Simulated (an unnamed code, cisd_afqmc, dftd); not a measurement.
Reaction: NO (SMILES [N]=O, doublet) → NO+ (parent SMILES [N]=O, singlet) + e-
Each species at its own B3LYP-D3(BJ)/def2-TZVP minimum (unnamed code).

Property: adiabatic ionisation energy (0 K, harmonic B3LYP-D3(BJ) zero-point energies), in eV. Open shells are spin-unrestricted; no spin-orbit coupling. Cores are frozen in correlated methods. Rows without X2C or -DK are non-relativistic. AFQMC/CISD: phaseless, guided by CISD from CCSD amplitudes; bars are statistical, one sigma. Outlying blocks are dropped, and bars are widened where a walk drifts. Over all cases where full CI ran beside it in this data, AFQMC minus full CI had a median of +0.1 mEh and passed +0.4 mEh in a tenth of the cases. CBS(X,Y): correlation extrapolated as X^-3, Hartree-Fock from the larger set (Q,5: extrapolated as (X+1)exp(-9√X)). A bracket is a step between two methods taken in the basis named. Functionals run without relativity, which enters their misses. Double hybrids freeze cores in their MP2 part. '+ core + X2C': CCSD(T) terms for core correlation (cc-pwCVTZ) and scalar relativity (cc-pVTZ-DK). The UHF reference of NO ([N]=O, doublet) is spin-contaminated (<S^2> up to 0.04 over the pure value in the sets run).

Measured: 9.26 eV (CCCBDB table in ASE).

| level | program | adiabatic ionisation energy (eV) | error against that value |
|---|---|---|---|
| HF/cc-pVTZ | unnamed code | 9.03 | -0.23 |
| B3LYP-D3(BJ)/def2-TZVPD | unnamed code + dftd3 | 9.70 | 0.44 |
| B2PLYP-D4/def2-TZVPD | unnamed code + dftd4 | 9.38 | 0.12 |
| B2GP-PLYP-D3(BJ)/def2-TZVPD | unnamed code + dftd3 | 9.34 | 0.08 |
| B2GP-PLYP/def2-TZVPD | unnamed code | 9.34 | 0.08 |
| MP2/CBS(cc-pVTZ,cc-pVQZ) | unnamed code | 8.95 | -0.31 |
| CCSD(T)/CBS(cc-pVTZ,cc-pVQZ) | unnamed code | 9.25 | -0.01 |
| CCSDT(Q)/cc-pVDZ | unnamed code | 8.84 | -0.42 |
| CCSDT(Q)/cc-pVQZ | unnamed code | 9.19 | -0.07 |
| AFQMC/CISD/cc-pVTZ | cisd_afqmc | 9.11 ± 0.02 | -0.15 |
| CCSD(T)/CBS(cc-pVQZ,cc-pV5Z) + [CCSDT(Q) - CCSD(T)]/cc-pVQZ + core + X2C | unnamed code | 9.26 | 0.00 |
| CCSD(T)/CBS(cc-pVQZ,cc-pV5Z) + [CCSDT(Q) - CCSD(T)]/cc-pVQZ + [CCSDTQ - CCSDT(Q)]/cc-pVDZ + core + X2C | unnamed code | 9.27 | 0.01 |
